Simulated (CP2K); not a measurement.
# One shape, several levels: C4H8 (cyclobutane)

Aim: a comparison of 5 runs (B3LYP/6-31G*, PBE/6-31G*, PBE0/6-31G*, r2SCAN/6-31G*, wB97X/6-31G*) of C4H8 (cyclobutane). 

The calculation is run with CP2K 2026.2.

## 1. Starting point

C4H8 has 12 atoms, charge 0, and is taken as a singlet. SMILES: `C1CCC1`. Geometry: relaxed at PBE0-D4/def2-TZVP.

Bond lengths: C1–C2 1.541 Å, C2–C3 1.541 Å, C1–C4 1.541 Å, C3–C4 1.541 Å, C1–H5 1.093 Å, C1–H6 1.091 Å, C2–H7 1.093 Å, C2–H8 1.091 Å, C3–H9 1.093 Å, C3–H10 1.091 Å, C4–H11 1.093 Å, C4–H12 1.091 Å. Some angles: C1–C2–C3 88.3°, C2–C1–C4 88.3°, C2–C3–C4 88.3°, C1–C4–C3 88.3°, C1–C2–H7 111.3°, C1–C2–H8 118.1°, C3–C2–H7 111.3°, C3–C2–H8 118.1°, C2–C1–H5 111.3°, C2–C1–H6 118.1°.

## 2. The energy at B3LYP/6-31G(d) (spherical functions) (run 1)

Input file calc.inp:

```
&force_eval
    method QUICKSTEP
    &dft
        basis_set_file_name ./6_31gs.basis
        potential_file_name POTENTIAL
        &qs
            method GAPW
            eps_default 1.0E-10
        &end qs
        &mgrid
            cutoff 280
            rel_cutoff 50
            ngrids 4
        &end mgrid
        &poisson
            periodic NONE
            poisson_solver MULTIPOLE
        &end poisson
        &scf
            scf_guess ATOMIC
            eps_scf 1.0E-07
            max_scf 100
            added_mos 10
            &diagonalization
                algorithm STANDARD
            &end diagonalization
            &mixing
                method DIRECT_P_MIXING
                alpha 0.4
            &end mixing
        &end scf
        &xc
            &xc_functional
                &hyb_gga_xc_b3lyp
                &end hyb_gga_xc_b3lyp
            &end xc_functional
            &hf
                fraction 0.2
                &screening
                    eps_schwarz 1.0E-10
                &end screening
                &memory
                    max_memory 1050
                &end memory
            &end hf
        &end xc
        &print
            &moments
                periodic F
                reference COM
                max_moment 1
            &end moments
            &mo ON
                energies T
                occupation_numbers T
                ndigits 6
                &each
                    qs_scf 0
                &end each
                add_last NUMERIC
            &end mo
            &lowdin ON
            &end lowdin
            &hirshfeld OFF
            &end hirshfeld
        &end print
    &end dft
    &subsys
        &cell
            abc 10.5 9.9 10.4
            periodic NONE
        &end cell
        &coord
            SCALED T
            C    0.42664762   0.54814141   0.46649519
            C    0.47983810   0.55321212   0.60451442
            C    0.61038095   0.51114141   0.54991827
            C    0.54097143   0.45869697   0.42928365
            H    0.43212381   0.64701010   0.42012981
            H    0.33103810   0.50760606   0.45230288
            H    0.43897143   0.47335354   0.66415865
            H    0.47355238   0.64847475   0.65691827
            H    0.66896190   0.59930303   0.52766827
            H    0.66768571   0.43980808   0.60516827
            H    0.51778095   0.35152525   0.43827404
            H    0.58557143   0.47530303   0.33584135
        &end coord
        &kind C
            basis_set 6-31Gs
            potential ALL
            lebedev_grid 194
            radial_grid 100
        &end kind
        &kind H
            basis_set 6-31Gs
            potential ALL
            lebedev_grid 194
            radial_grid 100
        &end kind
    &end subsys
&end force_eval

&global
    project calc
    run_type ENERGY
    print_level MEDIUM
&end global
```

Command:

```sh
OMP_NUM_THREADS=1 cp2k.psmp calc.inp > calc.out
```

Log:

```text
CP2K| version string:                                       CP2K version 2026.2
[...]
 GLOBAL| Method name                                                        CP2K
[...]
 GLOBAL| Run type                                                         ENERGY
[...]
 DFT| Spin restricted Kohn-Sham (RKS) calculation                            RKS
 DFT| Multiplicity                                                             1
[...]
 DFT| Charge                                                                   0
[...]
 FUNCTIONAL| HYB_GGA_XC_B3LYP:
[...]
 QS| Method:                                                                GAPW
[...]
 QS| Density cutoff [a.u.]:                                                140.0
[...]
 QS| Relative density cutoff [a.u.]:                                        25.0
[...]
                             - Atoms:                                         12
[...]
                             - Spherical basis functions:                     72
[...]
 Number of electrons:                                                         32
[...]
     1 P_Mix/Diag. 0.40E+00    2.6     0.44417533      -158.0240846523 -1.58E+02
[...]
    12 DIIS/Diag.  0.83E-07    1.2     0.00000002      -157.2089499050 -1.17E-12
  *** SCF run converged in    12 steps ***
[...]
  Overlap energy of the core charge distribution:               0.00000685783506
  Self energy of the core charge distribution:               -127.73477814715999
  Core Hamiltonian energy:                                    -24.97483866650250
  Hartree energy:                                              51.71238711225110
  Exchange-correlation energy:                                 -8.62608184842977
  Hartree-Fock Exchange energy:                                -4.72702941465386
[...]
  Dipole moment [Debye]
    X= -0.1558583E-02 Y=  0.7185093E-03 Z= -0.1358864E-02  Total=      0.0021891
 ENERGY| Total FORCE_EVAL ( QS ) energy [hartree]           -157.208949904973025
[...]
```

Run time: 16 s. Hardware: 1 thread of Arm Neoverse V2, shared host; peak memory 0.59 GiB.

## 3. A single-point energy at PBE/6-31G(d) (spherical functions) (run 2)

Input file molecule.inp:

```
&GLOBAL
    PROJECT molecule
    RUN_TYPE ENERGY
    PRINT_LEVEL MEDIUM
&END

&FORCE_EVAL
    METHOD Quickstep
    &DFT
        BASIS_SET_FILE_NAME ./6_31gs.basis
        POTENTIAL_FILE_NAME POTENTIAL
        &QS
            METHOD GAPW
            EPS_DEFAULT 1.0E-10
        &END
        &MGRID
            CUTOFF 280
            REL_CUTOFF 50
            NGRIDS 4
        &END
        &POISSON
            PERIODIC NONE
            POISSON_SOLVER MULTIPOLE
        &END
        &SCF
            SCF_GUESS ATOMIC
            EPS_SCF 1.0E-06
            MAX_SCF 40
            &OT
                MINIMIZER DIIS
                PRECONDITIONER FULL_ALL
            &END
            &OUTER_SCF
                EPS_SCF 1.0E-06
                MAX_SCF 8
            &END
        &END
        &XC
            &XC_FUNCTIONAL
                &GGA_X_PBE
                &END
                &GGA_C_PBE
                &END
            &END
        &END
        &PRINT
            &MOMENTS
                PERIODIC F
                REFERENCE COM
                MAX_MOMENT 1
            &END
            &MO_CUBES
                NLUMO 5
                NHOMO -1
                WRITE_CUBE F
            &END
            &LOWDIN ON
            &END
            &HIRSHFELD OFF
            &END
        &END
    &END
    &SUBSYS
        &CELL
            ABC 10.5 9.9 10.4
            PERIODIC NONE
        &END
        &COORD
            C     -0.915600     0.295800    -0.476200
            C     -0.357100     0.346000     0.959200
            C      1.013600    -0.070500     0.391400
            C      0.284800    -0.589700    -0.863200
            H     -0.858100     1.274600    -0.958400
            H     -1.919500    -0.105500    -0.623800
            H     -0.786200    -0.444600     1.579500
            H     -0.423100     1.289100     1.504200
            H      1.628700     0.802300     0.160000
            H      1.615300    -0.776700     0.966000
            H      0.041300    -1.650700    -0.769700
            H      0.753100    -0.425300    -1.835000
        &END
        &TOPOLOGY
            &CENTER_COORDINATES
            &END
        &END
        &KIND C
            BASIS_SET 6-31Gs
            POTENTIAL ALL
            LEBEDEV_GRID 194
            RADIAL_GRID 100
        &END
        &KIND H
            BASIS_SET 6-31Gs
            POTENTIAL ALL
            LEBEDEV_GRID 194
            RADIAL_GRID 100
        &END
    &END
&END
```

Command:

```sh
OMP_NUM_THREADS=1 cp2k.psmp -i molecule.inp > molecule.out 2>&1
```

Log:

```text
CP2K| version string:                                       CP2K version 2026.2
[...]
 GLOBAL| Method name                                                        CP2K
[...]
 GLOBAL| Run type                                                         ENERGY
[...]
 DFT| Spin restricted Kohn-Sham (RKS) calculation                            RKS
 DFT| Multiplicity                                                             1
[...]
 DFT| Charge                                                                   0
[...]
 FUNCTIONAL| GGA_X_PBE:
[...]
 FUNCTIONAL| GGA_C_PBE:
[...]
 QS| Method:                                                                GAPW
[...]
 QS| Density cutoff [a.u.]:                                                140.0
[...]
 QS| Relative density cutoff [a.u.]:                                        25.0
[...]
                             - Atoms:                                         12
[...]
                             - Spherical basis functions:                     72
[...]
 Number of electrons:                                                         32
[...]
     1 OT DIIS     0.15E+00    0.9     0.17499750      -152.6127230432 -1.53E+02
[...]
    19 OT DIIS     0.15E+00    0.8     0.00000093      -156.9766897845 -5.82E-10
  *** SCF run converged in    19 steps ***
[...]
  Overlap energy of the core charge distribution:               0.00000685783353
  Self energy of the core charge distribution:               -127.73477814715999
  Core Hamiltonian energy:                                    -25.02661965596232
  Hartree energy:                                              51.75727253656151
  Exchange-correlation energy:                                -10.53087353354066
[...]
  Dipole moment [Debye]
    X= -0.1621430E-02 Y=  0.7568481E-03 Z= -0.1405460E-02  Total=      0.0022753
[...]
 WARNING : did not converge in ot_eigensolver
 number of iterations          299  exceeded maximum
 current gradient / target gradient   3.2895387131661515E-004  /    1.0000000000000001E-005
[...]
 HOMO - LUMO gap [eV] :    9.012696
 ENERGY| Total FORCE_EVAL ( QS ) energy [hartree]           -156.976689784514178
[...]
```

It took 18 s on 1 thread of Arm Neoverse V2, shared host; peak memory 0.57 GiB.

## 4. A single-point energy at PBE0/6-31G(d) (spherical functions) (run 3)

Input file molecule.inp:

```
&FORCE_EVAL
    METHOD Quickstep
    &DFT
        BASIS_SET_FILE_NAME ./6_31gs.basis
        POTENTIAL_FILE_NAME POTENTIAL
        CHARGE 0
        MULTIPLICITY 1
        &QS
            METHOD GAPW
            EPS_DEFAULT 1.0E-10
        &END QS
        ! plane-wave cutoff in Ry
        &MGRID
            CUTOFF 280
            REL_CUTOFF 50
            NGRIDS 4
        &END MGRID
        ! cluster boundary conditions
        &POISSON
            PERIODIC NONE
            POISSON_SOLVER MULTIPOLE
        &END POISSON
        ! SCF settings
        &SCF
            SCF_GUESS ATOMIC
            EPS_SCF 1.0E-07
            MAX_SCF 100
            ADDED_MOS 5
            &DIAGONALIZATION
                ALGORITHM STANDARD
            &END DIAGONALIZATION
            &MIXING
                METHOD DIRECT_P_MIXING
                ALPHA 0.4
            &END MIXING
        &END SCF
        ! functional
        &XC
            &XC_FUNCTIONAL
                &HYB_GGA_XC_PBEH
                &END HYB_GGA_XC_PBEH
            &END XC_FUNCTIONAL
            ! exact exchange
            &HF
                FRACTION 0.25
                &SCREENING
                    EPS_SCHWARZ 1.0E-10
                    SCREEN_ON_INITIAL_P F
                &END SCREENING
                &INTERACTION_POTENTIAL
                    POTENTIAL_TYPE COULOMB
                &END INTERACTION_POTENTIAL
                &MEMORY
                    MAX_MEMORY 1050
                &END MEMORY
            &END HF
        &END XC
        &PRINT
            &MOMENTS
                PERIODIC F
                REFERENCE COM
                MAX_MOMENT 1
            &END MOMENTS
            &MO ON
                ENERGIES T
                OCCUPATION_NUMBERS T
                NDIGITS 6
                &EACH
                    QS_SCF 0
                &END EACH
                ADD_LAST NUMERIC
            &END MO
            &LOWDIN ON
            &END LOWDIN
            &HIRSHFELD OFF
            &END HIRSHFELD
        &END PRINT
    &END DFT
    ! atoms, cell and kinds
    &SUBSYS
        &CELL
            ABC [angstrom] 10.5 9.9 10.4
            PERIODIC NONE
        &END CELL
        &COORD
            C     -0.915600     0.295800    -0.476200
            C     -0.357100     0.346000     0.959200
            C      1.013600    -0.070500     0.391400
            C      0.284800    -0.589700    -0.863200
            H     -0.858100     1.274600    -0.958400
            H     -1.919500    -0.105500    -0.623800
            H     -0.786200    -0.444600     1.579500
            H     -0.423100     1.289100     1.504200
            H      1.628700     0.802300     0.160000
            H      1.615300    -0.776700     0.966000
            H      0.041300    -1.650700    -0.769700
            H      0.753100    -0.425300    -1.835000
        &END COORD
        &TOPOLOGY
            &CENTER_COORDINATES
            &END CENTER_COORDINATES
        &END TOPOLOGY
        &KIND C
            BASIS_SET 6-31Gs
            POTENTIAL ALL
            LEBEDEV_GRID 194
            RADIAL_GRID 100
        &END KIND
        &KIND H
            BASIS_SET 6-31Gs
            POTENTIAL ALL
            LEBEDEV_GRID 194
            RADIAL_GRID 100
        &END KIND
    &END SUBSYS
&END FORCE_EVAL
&GLOBAL
    PROJECT molecule
    RUN_TYPE ENERGY
    PRINT_LEVEL MEDIUM
&END GLOBAL
```

Command:

```sh
OMP_NUM_THREADS=1 cp2k.psmp molecule.inp > molecule.out
```

Log:

```text
CP2K| version string:                                       CP2K version 2026.2
[...]
 GLOBAL| Method name                                                        CP2K
[...]
 GLOBAL| Run type                                                         ENERGY
[...]
 DFT| Spin restricted Kohn-Sham (RKS) calculation                            RKS
 DFT| Multiplicity                                                             1
[...]
 DFT| Charge                                                                   0
[...]
 FUNCTIONAL| HYB_GGA_XC_PBEH:
[...]
 QS| Method:                                                                GAPW
[...]
 QS| Density cutoff [a.u.]:                                                140.0
[...]
 QS| Relative density cutoff [a.u.]:                                        25.0
[...]
                             - Atoms:                                         12
[...]
                             - Spherical basis functions:                     72
[...]
 Number of electrons:                                                         32
[...]
     1 P_Mix/Diag. 0.40E+00    2.5     0.44843374      -157.9116282075 -1.58E+02
[...]
    12 DIIS/Diag.  0.13E-06    1.0     0.00000005      -157.0126526014 -8.53E-14
  *** SCF run converged in    12 steps ***
[...]
  Overlap energy of the core charge distribution:               0.00000685783353
  Self energy of the core charge distribution:               -127.73477814715999
  Core Hamiltonian energy:                                    -25.08176290429040
  Hartree energy:                                              51.82293478451587
  Exchange-correlation energy:                                 -8.12018524328774
  Hartree-Fock Exchange energy:                                -5.90500725913816
[...]
  Dipole moment [Debye]
    X= -0.1670180E-02 Y=  0.7699033E-03 Z= -0.1404121E-02  Total=      0.0023138
 ENERGY| Total FORCE_EVAL ( QS ) energy [hartree]           -157.012652601386122
[...]
```

It took 15 s on 1 thread of Arm Neoverse V2, shared host; peak memory 0.59 GiB.

Run 4 isn't shown in full; the table further down has it.

## 5. A single-point energy at wB97X/6-31G(d) (spherical functions) (run 5)

Input file qs.inp:

```
&global
   project qs
   run_type ENERGY
   print_level MEDIUM
&end

&force_eval
   method QUICKSTEP
   &dft
      basis_set_file_name ./6_31gs.basis
      potential_file_name POTENTIAL
      charge 0
      multiplicity 1
      # Quickstep
      &qs
         method GAPW
         eps_default 1.0E-10
      &end
      &mgrid
         cutoff 280
         rel_cutoff 50
         ngrids 4
      &end
      &poisson
         periodic NONE
         poisson_solver MULTIPOLE
      &end
      # SCF settings
      &scf
         scf_guess ATOMIC
         eps_scf 1.0E-07
         max_scf 80
         added_mos 5
         &diagonalization
            algorithm STANDARD
         &end
         &mixing
            method DIRECT_P_MIXING
            alpha 0.4
         &end
      &end
      &xc
         &xc_functional
            &hyb_gga_xc_wb97x
            &end
         &end
         &hf
            fraction 1.0
            &screening
               eps_schwarz 1.0E-10
               screen_on_initial_p F
            &end
            &interaction_potential
               potential_type MIX_CL
               scale_coulomb 0.157706
               scale_longrange 0.842294
               omega 0.3
            &end
            &memory
               max_memory 1050
            &end
         &end
      &end
      # extra output
      &print
         &moments
            periodic F
            reference COM
            max_moment 1
         &end
         &mo ON
            energies T
            occupation_numbers T
            ndigits 6
            &each
               qs_scf 0
            &end
            add_last NUMERIC
         &end
         &lowdin ON
         &end
         &hirshfeld OFF
         &end
         &mo_molden ON
            ndigits 8
         &end
      &end
   &end
   &subsys
      &cell
         abc [angstrom] 10.5 9.9 10.4
         periodic NONE
      &end
      &coord
         C     -0.915600     0.295800    -0.476200
         C     -0.357100     0.346000     0.959200
         C      1.013600    -0.070500     0.391400
         C      0.284800    -0.589700    -0.863200
         H     -0.858100     1.274600    -0.958400
         H     -1.919500    -0.105500    -0.623800
         H     -0.786200    -0.444600     1.579500
         H     -0.423100     1.289100     1.504200
         H      1.628700     0.802300     0.160000
         H      1.615300    -0.776700     0.966000
         H      0.041300    -1.650700    -0.769700
         H      0.753100    -0.425300    -1.835000
      &end
      &topology
         &center_coordinates
         &end
      &end
      &kind C
         basis_set 6-31Gs
         potential ALL
         lebedev_grid 194
         radial_grid 100
      &end
      &kind H
         basis_set 6-31Gs
         potential ALL
         lebedev_grid 194
         radial_grid 100
      &end
   &end
&end
```

Command:

```sh
OMP_NUM_THREADS=1 cp2k.psmp -i qs.inp -o qs.out
```

Log:

```text
CP2K| version string:                                       CP2K version 2026.2
[...]
 GLOBAL| Method name                                                        CP2K
[...]
 GLOBAL| Run type                                                         ENERGY
[...]
 DFT| Spin restricted Kohn-Sham (RKS) calculation                            RKS
 DFT| Multiplicity                                                             1
[...]
 DFT| Charge                                                                   0
[...]
 FUNCTIONAL| HYB_GGA_XC_WB97X:
[...]
 QS| Method:                                                                GAPW
[...]
 QS| Density cutoff [a.u.]:                                                140.0
[...]
 QS| Relative density cutoff [a.u.]:                                        25.0
[...]
                             - Atoms:                                         12
[...]
                             - Spherical basis functions:                     72
[...]
 Number of electrons:                                                         32
[...]
     1 P_Mix/Diag. 0.40E+00    2.3     0.45215081      -158.4907423736 -1.58E+02
[...]
    13 DIIS/Diag.  0.61E-07    0.9     0.00000004      -157.1667597619  2.84E-13
  *** SCF run converged in    13 steps ***
[...]
  Overlap energy of the core charge distribution:               0.00000685783353
  Self energy of the core charge distribution:               -127.73477814715999
  Core Hamiltonian energy:                                    -25.07068410899494
  Hartree energy:                                              51.80537248126119
  Exchange-correlation energy:                                 -5.84408268724356
  Hartree-Fock Exchange energy:                                -7.91814187744206
[...]
  Dipole moment [Debye]
    X= -0.1841492E-02 Y=  0.7564086E-03 Z= -0.1232719E-02  Total=      0.0023415
 ENERGY| Total FORCE_EVAL ( QS ) energy [hartree]           -157.166759761865251
[...]
```

Wall time 13 s (1 thread of Arm Neoverse V2, shared host); peak memory 0.59 GiB.

## 6. The series

```csv
run,level,SCF convergence threshold,iteration cap,energy (Eh),dipole moment (D),HOMO energy (eV),LUMO energy (eV),wall time
1,B3LYP/6-31G* (spherical functions),1e-07,100,-157.208950,0.00,-8.15,2.65,16 s
2,PBE/6-31G* (spherical functions),1e-06,40,-156.976690,0.00,-6.98,2.04,18 s
3,PBE0/6-31G* (spherical functions),1e-07,100,-157.012653,0.00,-8.42,2.99,15 s
4,r2SCAN/6-31G* (spherical functions),1e-06,40,-157.096709,0.00,-7.30,2.55,26 s
5,wB97X/6-31G* (spherical functions),1e-07,80,-157.166760,0.00,-10.88,5.20,13 s
```

## 7. What came out

| quantity | value |
| --- | --- |
| run 5: total energy | -157.16676 Eh |
| run 5: dipole moment | 0.00 D |
| run 5: HOMO energy | -10.88 eV |
| run 5: LUMO energy | 5.20 eV |
| run 5: HOMO–LUMO gap | 16.08 eV |

What this shows: The HOMO–LUMO gap runs from 9.01 eV (PBE/6-31G*) to 16.08 eV (wB97X/6-31G*). Totals of different functionals can't be ranked against each other. All runs together took 88 s, the longest 26 s.
